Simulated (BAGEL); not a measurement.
**One shape, several levels: C2HF3 (trifluoroethylene)**

Wanted: a comparison of 4 runs (HF/STO-3G, HF/def2-SVP, PBE0/def2-SVP, RI-MP2/cc-pVTZ) of C2HF3 (trifluoroethylene). 

The results are computed with BAGEL 1.2.2.

1 further run of the same task is left out (it didn't finish).

**1. Starting point**

C2HF3 has 6 atoms, charge 0, and is taken as a singlet. As SMILES, `FC=C(F)F`. The coordinates come from a PBE0-D4/def2-TZVP relaxation.

Bond lengths: F1–C2 1.332 Å, C2–C3 1.320 Å, C3–F4 1.308 Å, C3–F5 1.312 Å, C2–H6 1.080 Å. Angles: F1–C2–C3 120.8°, C2–C3–F4 125.2°, C2–C3–F5 122.9°, F4–C3–F5 111.9°, F1–C2–H6 116.4°, C3–C2–H6 122.8°.

**2. A single-point energy at HF/STO-3G (run 1)**

input.json

```json
{ "bagel" : [

{
  "title" : "molecule",
  "basis" : "sto-3g",
  "df_basis" : "qzvpp-jkfit",
  "angstrom" : "true",
  "geometry" : [
    { "atom" : "F", "xyz" : [      -0.886000,      -0.775600,       1.311900 ] },
    { "atom" : "C", "xyz" : [      -0.353300,       0.181600,       0.553600 ] },
    { "atom" : "C", "xyz" : [       0.342700,      -0.121300,      -0.526600 ] },
    { "atom" : "F", "xyz" : [       0.577800,      -1.334100,      -0.955300 ] },
    { "atom" : "F", "xyz" : [       0.885500,       0.787000,      -1.303100 ] },
    { "atom" : "H", "xyz" : [      -0.524600,       1.198400,       0.873400 ] }
  ]
},

{ "title" : "hf", "df" : "false" },

{ "title" : "print", "file" : "orbitals.molden", "orbitals" : "true" }

]}
```

Launch:

```console
$ BAGEL_NUM_THREADS=1 BAGEL input.json > input.out
```

Output:

```text
* using 1 threads per process

  ===============================================================
  ===============================================================

  *** Geometry ***

  { "atom" : "F", "xyz" : [     -1.674297,     -1.465672,      2.479132 ] },
  { "atom" : "C", "xyz" : [     -0.667640,      0.343174,      1.046152 ] },
  { "atom" : "C", "xyz" : [      0.647609,     -0.229224,     -0.995130 ] },
  { "atom" : "F", "xyz" : [      1.091884,     -2.521084,     -1.805255 ] },
  { "atom" : "F", "xyz" : [      1.673352,      1.487214,     -2.462502 ] },
  { "atom" : "H", "xyz" : [     -0.991350,      2.264648,      1.650487 ] },

  Number of auxiliary basis functions:      399

  Since a DF basis is specified, we compute 2- and 3-index integrals:
    o Being stored without compression. Storage requirement is 0.002 GB

  Number of basis functions:       26
  Number of electrons      :       40

    * METHOD: MOLECULE                             0.13

  *** RHF ***

  === Nuclear Repulsion ===
   173.9739347156

      * DIIS with orbital gradients will be used.

  === RHF iteration (sto-3g) ===
      0       -369.17287172          0.03313913           0.04
      1       -369.41745839          0.00823120           0.04
      2       -369.43944715          0.00320276           0.04
[... 9 lines of this table left out ...]
     12       -369.44325276          0.00000001           0.03
    * SCF iteration converged.

    * Permanent dipole moment:
           (    0.006378,    -0.325691,    -0.028395) a.u.

    * METHOD: HF                                   0.57

    * METHOD: PRINT                                0.00

  ===============================================================
```

Run time: 1.1 s. Hardware: 1 thread of Intel Xeon 6975P-C (Granite Rapids), shared host; peak memory 0.08 GiB.

**3. The energy at HF/def2-SVP (run 2)**

input.json

```json
{ "bagel" : [

{
  "title" : "molecule",
  "basis" : "svp",
  "df_basis" : "qzvpp-jkfit",
  "angstrom" : false,
  "geometry" : [
    { "atom" : "F", "xyz" : [ -1.67429735, -1.46567158,  2.47913170 ] },
    { "atom" : "C", "xyz" : [ -0.66764024,  0.34317426,  1.04615238 ] },
    { "atom" : "C", "xyz" : [  0.64760914, -0.22922378, -0.99512978 ] },
    { "atom" : "F", "xyz" : [  1.09188375, -2.52108362, -1.80525537 ] },
    { "atom" : "F", "xyz" : [  1.67335248,  1.48721446, -2.46250211 ] },
    { "atom" : "H", "xyz" : [ -0.99135032,  2.26464779,  1.65048680 ] }
  ]
},
{
  "title" : "hf",
  "df" : false
},
{
  "title" : "print",
  "file" : "orbitals.molden",
  "orbitals" : true
}

]}
```

Launch:

```console
$ BAGEL_NUM_THREADS=1 BAGEL input.json > input.out
```

Output:

```text
* using 1 threads per process

  ===============================================================
  ===============================================================

  *** Geometry ***

  { "atom" : "F", "xyz" : [     -1.674297,     -1.465672,      2.479132 ] },
  { "atom" : "C", "xyz" : [     -0.667640,      0.343174,      1.046152 ] },
  { "atom" : "C", "xyz" : [      0.647609,     -0.229224,     -0.995130 ] },
  { "atom" : "F", "xyz" : [      1.091884,     -2.521084,     -1.805255 ] },
  { "atom" : "F", "xyz" : [      1.673352,      1.487214,     -2.462502 ] },
  { "atom" : "H", "xyz" : [     -0.991350,      2.264648,      1.650487 ] },

  Number of auxiliary basis functions:      399

  Since a DF basis is specified, we compute 2- and 3-index integrals:
    o Being stored without compression. Storage requirement is 0.018 GB

  Number of basis functions:       75
  Number of electrons      :       40

    * METHOD: MOLECULE                             0.10

  *** RHF ***

  === Nuclear Repulsion ===
   173.9739349463

      * DIIS with orbital gradients will be used.

  === RHF iteration (svp) ===
      0       -363.51772855          0.04539293           0.19
      1       -373.14767619          0.04876494           0.20
      2       -374.13715188          0.01646058           0.18
[... 12 lines of this table left out ...]
     15       -374.27542075          0.00000000           0.14
    * SCF iteration converged.

    * Permanent dipole moment:
           (    0.049039,    -0.601390,    -0.109355) a.u.

    * METHOD: HF                                   2.91

    * METHOD: PRINT                                0.01

  ===============================================================
```

It took 3.6 s on 1 thread of Intel Xeon 6975P-C (Granite Rapids), shared host; peak memory 0.08 GiB.

Run 3 isn't shown in full; the table further down has it.

**4. A single-point energy at RI-MP2/cc-pVTZ (density fitting with qzvpp-jkfit) (run 4)**

calc.json

```json
{ "bagel" : [

{
  "title" : "molecule",
  "basis" : "cc-pvtz.json",
  "df_basis" : "qzvpp-jkfit",
  "angstrom" : true,
  "geometry" : [
    { "atom" : "F", "xyz" : [   -0.886000,   -0.775600,    1.311900 ] },
    { "atom" : "C", "xyz" : [   -0.353300,    0.181600,    0.553600 ] },
    { "atom" : "C", "xyz" : [    0.342700,   -0.121300,   -0.526600 ] },
    { "atom" : "F", "xyz" : [    0.577800,   -1.334100,   -0.955300 ] },
    { "atom" : "F", "xyz" : [    0.885500,    0.787000,   -1.303100 ] },
    { "atom" : "H", "xyz" : [   -0.524600,    1.198400,    0.873400 ] }
  ]
},
{
  "title" : "hf"
},
{
  "title" : "mp2",
  "ncore" : 5
}

]}
```

The basis set cc-pVTZ is read from a file made from the Basis Set Exchange's data (not shown).

Launch:

```console
$ BAGEL_NUM_THREADS=1 BAGEL calc.json > calc.out
```

Output:

```text
* using 1 threads per process

  ===============================================================
  ===============================================================

  *** Geometry ***

[... 30 lines left out ...]
    * SCF iteration converged.
[... 1 line left out ...]
    * Permanent dipole moment:
[... 2 lines left out ...]
    * METHOD: HF                                   1.91

  *** RHF ***

  === Nuclear Repulsion ===
   173.9739347156

      * DIIS with orbital gradients will be used.

  === RHF iteration (cc-pvtz.json) ===
      0       -374.72177163          0.00000000           0.08
    * SCF iteration converged.

    * Permanent dipole moment:
           (    0.045226,    -0.556520,    -0.100957) a.u.

  === DF-MP2 calculation ===

    * freezing 5 orbitals
    * 3-index integral transformation done
    * assembly done

      MP2 correlation energy:   -1.0546759742      0.10

      MP2 total energy:       -375.7764476056

    * METHOD: MP2                                  0.29

  ===============================================================
```

It took 2.9 s on 1 thread of Intel Xeon 6975P-C (Granite Rapids), shared host; peak memory 0.18 GiB.

**5. The series**

```csv
run,level,integral approximation,task,energy (Eh),dipole moment (D),wall time
1,HF/STO-3G,none,energy,-369.443253,0.83,1.1 s
2,HF/def2-SVP,none,energy,-374.275421,1.56,3.6 s
3,PBE0/def2-SVP (density fitting with qzvpp-jkfit),qzvpp-jkfit,gradient,-375.626965,1.21,8.4 s
4,RI-MP2/cc-pVTZ (density fitting with qzvpp-jkfit),qzvpp-jkfit,energy,-375.776448,–,2.9 s
```

**6. Results**

| quantity | value |
| --- | --- |
| run 4: total energy | -375.77645 Eh |
| run 4: correlation energy (5 core orbitals frozen) | -1054.7 mEh |

What this shows: Over runs 1, 2, 3 the dipole moment (its size) runs from 0.83 D (HF/STO-3G) to 1.56 D (HF/def2-SVP). In run 1 the basis is minimal, so the values are rough. All runs together took 16 s, the longest 8.4 s.
